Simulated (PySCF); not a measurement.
A species of formula C5H10S has this rotational fingerprint, computed with PBE0-D3(BJ)/def2-SVP geometry optimisation, gas phase (PySCF 2.14.0):

```
Rotational constants : A = 4499, B = 2118, C = 1724 MHz
Dipole components    : |μa| = 0.51 D, |μb| = 0.86 D, |μc| = 1.14 D
Inertial defect      : -57.75 u·Å²
κ                    : -0.72
```

Task: Which structure is it? (One computed conformer of each.)
A. `[CH2:1]=[CH:2][S:3][CH2:4][CH2:5][CH3:6]` with C1–C2–S3–C4 3°, C2–S3–C4–C5 78°, S3–C4–C5–C6 65°
B. `[CH3:1][CH2:2][S:3][CH:4]1[CH2:5][CH2:6]1` with C1–C2–S3–C4 68°, C2–S3–C4–C5 71°
C. `[CH3:1][S:2][C@@H:3]1[CH2:4][C@@H:5]1[CH3:6]` with C1–S2–C3–C4 151°
D. `[CH3:1][CH2:2][CH:3]1[CH2:4][S:5][CH2:6]1` with C1–C2–C3–C4 -177°, C2–C3–C4–S5 143°, C3–C4–S5–C6 -16°, C4–S5–C6–C3 16°, C2–C3–C6–S5 -143°

Result: C. It is CS[C@@H]1C[C@@H]1C, an asymmetric top, point group C1. The candidates at the same level (rigid rotor, commonest isotopes):

| SMILES | A (MHz) | B (MHz) | C (MHz) | μa (D) | μb (D) | μc (D) | Δ (u·Å²) | point group | rotor |
| --- | --- | --- | --- | --- | --- | --- | --- | --- | --- |
| C=CSCCC | 4450 | 1814 | 1541 | 0.56 | 0.94 | 0.47 | -64.28 | C1 | asymmetric top |
| CCSC1CC1 | 5477 | 1788 | 1560 | 0.03 | 1.56 | 0.16 | -50.96 | C1 | asymmetric top |
| CCC1CSC1 | 7503 | 1613 | 1412 | 2.04 | 0.40 | 0.04 | -22.74 | C1 | near-prolate asymmetric top |
| CS[C@@H]1C[C@@H]1C | 4499 | 2118 | 1724 | 0.51 | 0.86 | 1.14 | -57.75 | C1 | asymmetric top |

`CCC1CSC1` has A 67 % too high; `C=CSCCC` has B 14 % too low; `CCSC1CC1` has A 22 % too high. No structure here is proved a minimum.

Cost: 4 timed runs behind this (PBE0-D3(BJ)/def2-SVP geometry optimisation; inputs of 16 atoms) needed 36 s to 2.2 min of wall time each, on one thread (processor not recorded).
